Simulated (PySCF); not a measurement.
# C2H2S (SMILES C#CS): CCSD(T)/def2-SVP

Aim: the vertical ionisation energy of C2H2S at CCSD(T)/def2-SVP, from 2 runs. Input form: a Python script.

The calculation is run with PySCF 2.14.0.

### Step 1. The structure to begin with

The species is C2H2S (5 atoms), meant as a singlet with charge 0. As SMILES, `C#CS`. Geometry: relaxed at PBE0-D4/def2-TZVP.

Bond lengths: C1–C2 1.204 Å, C2–S3 1.679 Å, C1–H4 1.064 Å, S3–H5 1.346 Å. Angles: C1–C2–S3 175.2°, C2–C1–H4 179.3°, C2–S3–H5 96.7°.

### Step 2. The energy at CCSD(T)/def2-SVP

The input, run.py:

```python
from pyscf import gto, cc

molecule = gto.M(
    atom='''
C     -1.196800    -0.342000     0.001900
C      0.000700    -0.223700     0.026100
S      1.678900    -0.197600     0.083400
H     -2.256800    -0.433400    -0.021800
H      1.823900     1.123100    -0.131000
''',
    basis='def2-svp',
    spin=0,
    verbose=4,
    charge=0,
    max_memory=1860,
)

hf = molecule.RHF()
hf.conv_tol = 1e-10
hf.kernel()
if not hf.converged:
    hf = hf.newton().run(hf.mo_coeff, hf.mo_occ)

mycc = cc.CCSD(hf, frozen=7)
mycc.kernel()
e_t = mycc.ccsd_t()
energy = mycc.e_tot + e_t
print('Final energy', energy)
```

Launch:

```console
OMP_NUM_THREADS=1 python run.py
```

The log of the run:

```text
PySCF version 2.14.0

[INPUT] num. atoms = 5
[INPUT] num. electrons = 30
[INPUT] charge = 0
[INPUT] spin (= nelec alpha-beta = 2S) = 0
[INPUT] symmetry False subgroup None
[INPUT] Mole.unit = angstrom
[INPUT] Symbol           X                Y                Z      unit          X                Y                Z       unit  Magmom
[INPUT]  1 C     -1.196800000000  -0.342000000000   0.001900000000 AA   -2.261624225879  -0.646286334601   0.003590479637 Bohr   0.0
[INPUT]  2 C      0.000700000000  -0.223700000000   0.026100000000 AA    0.001322808287  -0.422731734065   0.049321851851 Bohr   0.0
[INPUT]  3 S      1.678900000000  -0.197600000000   0.083400000000 AA    3.172661190532  -0.373409882214   0.157603158789 Bohr   0.0
[INPUT]  4 H     -2.256800000000  -0.433400000000  -0.021800000000 AA   -4.264733917918  -0.819007302386  -0.041196029516 Bohr   0.0
[INPUT]  5 H      1.823900000000   1.123100000000  -0.131000000000 AA    3.446671478594   2.122351410499  -0.247554122318 Bohr   0.0

nuclear repulsion = 78.9993816132217
number of shells = 26
number of NR pGTOs = 98
number of NR cGTOs = 56
basis = def2-svp
ecp = {}

******** <class 'pyscf.scf.hf.RHF'> ********
method = RHF
initial guess = minao
damping factor = 0
level_shift factor = 0
DIIS = <class 'pyscf.scf.diis.CDIIS'>
diis_start_cycle = 1
diis_space = 8
diis_damp = 0
SCF conv_tol = 1e-10
SCF conv_tol_grad = None
SCF max_cycles = 50
direct_scf = True
direct_scf_tol = 1e-13
Set gradient conv threshold to 1e-05
Initial guess from minao.
init E= -474.600931469223
  HOMO = -0.239878922372363  LUMO = 0.0662059256368304  gap/eV = 8.32899
cycle= 1 E= -474.126529237348  delta_E= 0.474  |g|= 0.308  |ddm|=  2.4
  HOMO = -0.356277735286281  LUMO = 0.114925209604032  gap/eV = 12.82209
cycle= 2 E= -474.160970425916  delta_E= -0.0344  |g|= 0.122  |ddm|= 0.628
  HOMO = -0.34527659732787  LUMO = 0.139091780239529  gap/eV = 13.18033
cycle= 3 E= -474.164777772456  delta_E= -0.00381  |g|= 0.0622  |ddm|= 0.179
  HOMO = -0.347315791073703  LUMO = 0.140035938137729  gap/eV = 13.26152
cycle= 4 E= -474.166027355509  delta_E= -0.00125  |g|= 0.014  |ddm|= 0.0995
  HOMO = -0.348444785220284  LUMO = 0.139791669737368  gap/eV = 13.28559
cycle= 5 E= -474.166111221626  delta_E= -8.39e-05  |g|= 0.00332  |ddm|= 0.0283
  HOMO = -0.348585968595486  LUMO = 0.13997893896681  gap/eV = 13.29453
cycle= 6 E= -474.166122502651  delta_E= -1.13e-05  |g|= 0.00139  |ddm|= 0.00869
  HOMO = -0.348686914544762  LUMO = 0.140048041942397  gap/eV = 13.29916
cycle= 7 E= -474.166125337519  delta_E= -2.83e-06  |g|= 0.000648  |ddm|= 0.00403
  HOMO = -0.348717313370687  LUMO = 0.140070371822275  gap/eV = 13.30059
cycle= 8 E= -474.166126053031  delta_E= -7.16e-07  |g|= 0.000296  |ddm|= 0.002
  HOMO = -0.348748457931588  LUMO = 0.140069968864545  gap/eV = 13.30143
cycle= 9 E= -474.166126223859  delta_E= -1.71e-07  |g|= 7.58e-05  |ddm|= 0.00133
  HOMO = -0.348743315478034  LUMO = 0.140072505809095  gap/eV = 13.30136
cycle= 10 E= -474.166126231486  delta_E= -7.63e-09  |g|= 1.79e-05  |ddm|= 0.000316
  HOMO = -0.348745887144284  LUMO = 0.140071355457732  gap/eV = 13.30139
cycle= 11 E= -474.166126231787  delta_E= -3e-10  |g|= 4.3e-06  |ddm|= 6.17e-05
  HOMO = -0.348744637201055  LUMO = 0.140072347993207  gap/eV = 13.30139
cycle= 12 E= -474.166126231803  delta_E= -1.66e-11  |g|= 1.41e-06  |ddm|= 1.66e-05
  HOMO = -0.348744862773218  LUMO = 0.140072153333617  gap/eV = 13.30139
Extra cycle  E= -474.166126231803  delta_E= -1.14e-13  |g|= 9.34e-07  |ddm|= 3.05e-06
converged SCF energy = -474.166126231803

******** <class 'pyscf.cc.ccsd.CCSD'> ********
CC2 = 0
CCSD nocc = 8, nmo = 49
frozen orbitals 7
max_cycle = 50
direct = 0
conv_tol = 1e-07
conv_tol_normt = 1e-05
diis_space = 6
diis_start_cycle = 0
diis_start_energy_diff = 1e+09
Init t2, MP2 energy = -474.548247353717  E_corr(MP2) -0.382121121914291
Init E_corr(CCSD) = -0.38212112191461
cycle = 1  E_corr(CCSD) = -0.393064136027533  dE = -0.0109430141  norm(t1,t2) = 0.0562721
cycle = 2  E_corr(CCSD) = -0.405316014945941  dE = -0.0122518789  norm(t1,t2) = 0.0203569
cycle = 3  E_corr(CCSD) = -0.407329196916264  dE = -0.00201318197  norm(t1,t2) = 0.00875568
cycle = 4  E_corr(CCSD) = -0.409034002552759  dE = -0.00170480564  norm(t1,t2) = 0.00392377
cycle = 5  E_corr(CCSD) = -0.409062073088538  dE = -2.80705358e-05  norm(t1,t2) = 0.00108512
cycle = 6  E_corr(CCSD) = -0.40898337927825  dE = 7.86938103e-05  norm(t1,t2) = 0.00033215
cycle = 7  E_corr(CCSD) = -0.408998272514307  dE = -1.48932361e-05  norm(t1,t2) = 9.43121e-05
cycle = 8  E_corr(CCSD) = -0.40899965890105  dE = -1.38638674e-06  norm(t1,t2) = 2.87077e-05
cycle = 9  E_corr(CCSD) = -0.408998542146067  dE = 1.11675498e-06  norm(t1,t2) = 1.29236e-05
cycle = 10  E_corr(CCSD) = -0.408998506153361  dE = 3.59927059e-08  norm(t1,t2) = 5.42565e-06
CCSD converged
E(CCSD) = -474.5751247379566  E_corr = -0.4089985061533613
CCSD(T) correction = -0.0162464147864017
Final energy -474.59137115274297
```

Run time: 3.3 s. Hardware: 1 thread of Arm Neoverse V1, shared host; peak memory 0.17 GiB.

### Step 3. The doublet cation at the same level

The input, calc.py:

```python
from pyscf import gto, scf, cc

mol = gto.M(
    atom='''
C       -1.196800      -0.342000       0.001900
C        0.000700      -0.223700       0.026100
S        1.678900      -0.197600       0.083400
H       -2.256800      -0.433400      -0.021800
H        1.823900       1.123100      -0.131000
''',
    basis='def2-svp',
    spin=1,
    charge=1,
    max_memory=1860,
    verbose=3,
)

mf = scf.UHF(mol)
mf.conv_tol = 1e-10
mf.kernel()
if not mf.converged:
    mf = mf.newton().run(mf.mo_coeff, mf.mo_occ)

mycc = cc.CCSD(mf, frozen=7)
mycc.kernel()
e_t = mycc.ccsd_t()
e_final = mycc.e_tot + e_t
print('E(%s) = %.9f' % ('CCSD(T)', e_final))
```

Launch:

```console
OMP_NUM_THREADS=1 python calc.py
```

The log of the run:

```text
converged SCF energy = -473.855501411054  <S^2> = 0.89712849  2S+1 = 2.1420817
E(UCCSD) = -474.2396412264217  E_corr = -0.3841398153675031
UCCSD(T) correction = -0.0162901786503451
E(CCSD(T)) = -474.255931405
```

Run time: 12 s. Hardware: 1 thread of Arm Neoverse V1, shared host; peak memory 0.37 GiB.

### Step 4. Results

Level: CCSD(T)/def2-SVP, 7 core orbitals frozen.

| quantity | value |
| --- | --- |
| singlet C2H2S: total energy | -474.59137 Eh |
| singlet C2H2S: dipole moment (Hartree–Fock density) | 1.04 D |
| singlet C2H2S: HOMO energy (Hartree–Fock orbitals) | -9.49 eV |
| singlet C2H2S: LUMO energy (Hartree–Fock orbitals) | 3.81 eV |
| singlet C2H2S: HOMO–LUMO gap (Hartree–Fock orbitals) | 13.30 eV |
| singlet C2H2S: correlation energy (7 core orbitals frozen) | -425.2 mEh |
| singlet C2H2S: (T) correction | -16.25 mEh |
| singlet C2H2S: T1 diagnostic | 0.013 |
| doublet cation: total energy | -474.25593 Eh |
| doublet cation: HOMO energy (Hartree–Fock orbitals) (highest over α and β) | -18.13 eV |
| doublet cation: LUMO energy (Hartree–Fock orbitals) (lowest over α and β) | -7.49 eV |
| doublet cation: correlation energy (7 core orbitals frozen) | -400.4 mEh |
| doublet cation: (T) correction | -16.29 mEh |
| doublet cation: ⟨S²⟩ of the reference determinant | 0.897 |
| doublet cation: T1 diagnostic | 0.031 |
| vertical ionisation energy (to the doublet cation) | 9.128 eV |

In words: Removing an electron at fixed nuclei costs 9.13 eV (881 kJ/mol). Mulliken charges (singlet C2H2S) of the mean-field density run from -0.37 on C1 to +0.14 on C2; they depend strongly on the basis. The triples (singlet C2H2S) make up 3.8 % of the correlation energy. ⟨S²⟩ (doublet cation) is 0.90 where a pure doublet has 0.75: the reference is spin-contaminated. The triples (doublet cation) make up 4.1 % of the correlation energy.
